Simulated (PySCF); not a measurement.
Gas-phase reaction: AlF2OH + Al2O + H2 ⇌ 3 AlH + 2 FO

Computed with PySCF and rigid-rotor harmonic-oscillator thermochemistry at 1 bar. † marks an energy on the PBE0/def2-TZVP geometry and frequencies; other levels use their own. MP2 and CCSD(T) freeze the core. 6-31G* has spherical d functions here. Open shells (unrestricted): FO (multiplicity 2); the rest are closed-shell singlets. Spin-orbit splitting is ignored; it lowers the true energy and changes the entropy of FO. AlF2OH: computed as isolated molecules; such fragments, hydroxides, amides, oligomers or adducts are transient or little studied in the gas. MP2 isn't extrapolated to the basis-set limit. CCSD(T) isn't extrapolated to the basis-set limit. Warning, large T1 diagnostic: Al2O (CCSD(T)/def2-SVP†).

| level | ΔH°(298 K), kJ |
|---|---|
| BLYP/def2-TZVP† | 2091 |
| CCSD(T)/def2-SVP† | 2127 |
| CCSD(T)/def2-TZVPP† | [?] |
| HF/6-31G* | 1980 |
| MP2/def2-SVP† | 2283 |
| PBE/def2-SVP | 2063 |
| PBE0/def2-QZVP† | [?] |
| PBE0/def2-TZVP | [?] |
| r2SCAN/def2-TZVP† | 2205 |
| ωB97M-V/def2-TZVP† | [?] |

Complete the blanks.


- CCSD(T)/def2-TZVPP†, ΔH°(298 K), kJ: 2209
- PBE0/def2-QZVP†, ΔH°(298 K), kJ: 2171
- PBE0/def2-TZVP, ΔH°(298 K), kJ: 2150
- ωB97M-V/def2-TZVP†, ΔH°(298 K), kJ: 2194
